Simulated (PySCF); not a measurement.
C$_{4}$H$_{10}$, charge -1, doublet, at the geometry of the source list (a state made from the parent by changing its charge; the spin is typed, not shown lowest) (in this run its highest filled SCF level lies above zero, so its values depend strongly on the basis, on diffuse functions most of all). Base run: BLYP/def2-SVP in PySCF.

Input for PySCF:
```python
from pyscf import gto, scf, dft

mol = gto.M(
    atom='''
C    -0.035900    1.363400   -0.488500
C     0.029800    0.121900    0.396500
C     1.260300   -0.712500    0.052500
C    -1.239100   -0.711200    0.239800
H     0.858100    1.970800   -0.365100
H    -0.114500    1.078200   -1.535700
H    -0.900900    1.971700   -0.233400
H     0.108200    0.443300    1.441700
H     2.168900   -0.128500    0.181900
H     1.213200   -1.048200   -0.981500
H     1.322100   -1.588500    0.694500
H    -1.205500   -1.587200    0.883800
H    -2.117700   -0.126300    0.503100
H    -1.347000   -1.046900   -0.789700
''',
    basis='def2-svp',
    charge=-1,
    spin=1,
    verbose=4,
)

mf = dft.UKS(mol)
mf.xc = 'blyp'
mf.kernel()
```

Each row names what was changed in the base input (with any setting that the change needs).

```
change                                           ΔE vs base (µEh)  fitting functions
-----------------------------------------------  ----------------  -----------------
base                                                          0.0                  -
auxbasis = autoaux                                           -120                694
auxbasis = def2-tzvp-ri                                      -545                454
auxbasis = even-tempered beta=1.6                           -25.4               1092
auxbasis = cc-pvqz-jkfit                                    -93.5                934
auxbasis = def2-universal-jfit                               -488                306
auxbasis = cc-pvtz-jkfit                                     -211                616
auxbasis = cc-pvdz-jkfit                                     -397                510
auxbasis = even-tempered beta=2.0                           -68.2                724
auxbasis = default (with mf = mf.density_fit())              -488                306
```

A fitting set is made for a task (jfit for Coulomb, jkfit for Coulomb and exchange, ri for correlation) and for a family of orbital bases.

Open shells are given as the SCF converged; they aren't shown to be the lowest states, and a large step between rows can be another state.
